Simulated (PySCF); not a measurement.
Gas-phase reaction: 3 C₄H₈ (1-butene) → 4 C₃H₄ (propyne) + 4 H₂

Computed with PySCF and rigid-rotor harmonic-oscillator thermochemistry at 1 bar. Table values come from the NASA 1993 polynomials. † marks an energy on the PBE0/def2-TZVP geometry and frequencies. MP2 and CCSD(T) freeze the core. All species are closed-shell singlets. MP2 isn't extrapolated to the basis-set limit. CCSD(T) isn't extrapolated to the basis-set limit.

| level | ΔH°(298 K), kJ |
|---|---|
| table | 739.7 |
| BLYP/def2-TZVP† | 622.1 |
| CCSD(T)/def2-SVP† | … |
| M06-2X/def2-TZVP† | 736.5 |
| MP2/def2-SVP† | 766.4 |
| r2SCAN/def2-TZVP† | … |
| LDA/def2-TZVP† | … |
| ωB97X-V/def2-TZVP† | … |

Problem. What belongs in the gaps?

Solution. 
- CCSD(T)/def2-SVP†, ΔH°(298 K), kJ: 790.9
- r2SCAN/def2-TZVP†, ΔH°(298 K), kJ: 781.2
- LDA/def2-TZVP†, ΔH°(298 K), kJ: 939.4
- ωB97X-V/def2-TZVP†, ΔH°(298 K), kJ: 809.5
